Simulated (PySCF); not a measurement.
Gas-phase reaction: CH3SiH3 + Si2H6 + C5H6 (cyclopentadiene) → 3 vinylsilane

Method: PySCF energies plus ideal-gas RRHO corrections (1 bar). † marks an energy on the PBE0/def2-TZVP geometry and frequencies; other levels use their own. All species are closed-shell singlets. B3LYP is the form with VWN-RPA correlation. The harmonic model lacks anharmonicity and excited electronic states, which grow with temperature; levels with a mode under 35 cm⁻¹ are left out. Internal rotation in CH3SiH3, Si2H6, vinylsilane is treated as a harmonic vibration of one conformer, which makes the entropy rough.

```csv
level,"ΔE electronic, kJ","ΔH°(298 K), kJ","ΔS°(298 K), J/K","ΔG°(1600 K), kJ"
B3LYP/def2-TZVP†,89,87,56,-9
BLYP/def2-TZVP†,78,76,56,-20
M06-2X/def2-TZVP†,98,96,56,0
PBE/def2-SVP,145,142,57,45
ωB97X-V/def2-TZVP†,115,113,56,18
```
ΔH° is lowest at BLYP/def2-TZVP† and highest at PBE/def2-SVP. No reference value is set beside these.
